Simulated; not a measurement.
Isomers of C$_{2}$H$_{2}$FN, relaxed with PBE0-D4/def2-TZVP; electronic energies, one conformer each and not always the lowest. Functionals use def2-TZVPP; CBS adds triple-zeta CCSD(T) − MP2 to the MP2 limit of def2-TZVPP and def2-QZVPP.

Order them by energy at frozen-core CCSD(T)/CBS, lowest first. (Estimate.)
A. `FC1=CN1`
B. `N#CCF`
C. `NC#CF`
D. `N=C=CF`
E. `FC1C=N1`

B (0.0 kJ/mol), D (126.9 kJ/mol), E (137.6 kJ/mol), C (213.6 kJ/mol), A (314.7 kJ/mol).

How do B2PLYP, HF/CBS(def2), PBE0-D4, PBE-D4 place them (kJ/mol, against `N#CCF`)? (An estimate is asked.)

Computed: 
| isomer | B2PLYP | HF/CBS(def2) | PBE0-D4 | PBE-D4 |
| --- | --- | --- | --- | --- |
| `N=C=CF` | 123.0 | 144.1 | 103.7 | 92.1 |
| `FC1=CN1` | 322.2 | 363.1 | 291.4 | 279.8 |
| `NC#CF` | 213.6 | 229.1 | 193.3 | 190.1 |
| `FC1C=N1` | 145.2 | 161.3 | 117.0 | 115.7 |

Wall-clock times of runs on species here: PBE0-D4/def2-TZVP vibrational analysis (5 runs), 23 to 45 s each. They ran on 2 threads of various Arm Neoverse and Intel Xeon processors (where recorded). Some shared hosts; development build.
